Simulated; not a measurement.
Species: C4H6, charge 0, singlet. C4H6 (SMILES C=C1CC1).
B3LYP-D3(BJ)/def2-TZVP minimum from the program:
```
C
C 1 1.3155
H 2 1.0836 1 121.33
H 2 1.0836 3 117.34 1 180.00
C 1 1.4618 2 148.28 3 0.00
H 5 1.0841 1 118.81 2 -73.51
H 5 1.0841 6 114.33 1 -148.44
C 1 1.4618 2 148.28 3 180.00
H 8 1.0841 1 118.81 2 73.51
H 8 1.0841 9 114.33 1 148.44
```

Total energies in cc-pVDZ, 22 correlated electrons, 4 frozen orbitals. UHF or UKS for unpaired electrons; spin-orbit terms are left out. Cores are frozen in correlated methods. No relativity.

| method | program | energy (Eh) | minus CCSDT(Q) (mEh) |
|---|---|---|---|
| HF | unnamed code | -154.89967 | 606.07 |
| MP2 | unnamed code | -155.43934 | 66.41 |
| CCSD | unnamed code | -155.48298 | 22.76 |
| CCSD(T) | unnamed code | -155.50357 | 2.17 |
| CCSDT(Q) | unnamed code | -155.50574 | 0.00 |

Rough core times of the program's runs on a shared machine: CCSD(T) under 20 s, CCSDT(Q) 10 min.
